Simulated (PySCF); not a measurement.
Gas-phase reaction: 4 HCOOH + 2 CH₄ ⇌ 2 H₂O + 3 CH₃COOH

Energies from PySCF, thermal terms from the rigid-rotor harmonic-oscillator model, ideal gas at 1 bar. The comparison is the NASA 1993 polynomial table, which mixes measured and estimated data. † marks an energy on the PBE0/def2-TZVP geometry and frequencies; other levels use their own. MP2 and CCSD(T) freeze the core. 6-31G* has spherical d functions here. All species are closed-shell singlets. For this reaction the table lies outside the span of B3LYP, CCSD(T), M06-2X, MP2, PBE0, r2SCAN, ωB97M-V, ωB97X-V in their largest bases here; which side is off was not settled. MP2 isn't extrapolated to the basis-set limit; its ΔH°(298 K) is -63.7 kJ in def2-SVP and -109.2 kJ in def2-TZVPP. CCSD(T) isn't extrapolated to the basis-set limit; its ΔH°(298 K) is -56.3 kJ in def2-SVP and -100.5 kJ in def2-TZVPP. The harmonic model lacks anharmonicity and excited electronic states, which grow with temperature; levels with a mode under 35 cm⁻¹ are left out. Internal rotation in HCOOH, CH₃COOH is treated as a harmonic vibration of one conformer, which makes the entropy rough.

```json
[
 {"level": "table", "ΔH°(298 K), kJ": "-116.9", "minus table": "-", "ΔG°(600 K), kJ": "-33.3"},
 {"level": "CCSD(T)/def2-SVP†", "ΔH°(298 K), kJ": "-56.3", "minus table": "60.6", "ΔG°(600 K), kJ": "15.0"},
 {"level": "HF/6-31G*", "ΔH°(298 K), kJ": "-27.8", "minus table": "89.1", "ΔG°(600 K), kJ": "49.8"},
 {"level": "HF/def2-TZVP†", "ΔH°(298 K), kJ": "-62.6", "minus table": "54.3", "ΔG°(600 K), kJ": "8.8"},
 {"level": "MP2/def2-SVP†", "ΔH°(298 K), kJ": "-63.7", "minus table": "53.2", "ΔG°(600 K), kJ": "7.6"},
 {"level": "PBE/def2-TZVP†", "ΔH°(298 K), kJ": "-66.0", "minus table": "50.9", "ΔG°(600 K), kJ": "5.3"},
 {"level": "LDA/def2-TZVP†", "ΔH°(298 K), kJ": "-124.3", "minus table": "-7.4", "ΔG°(600 K), kJ": "-52.9"}
]
```
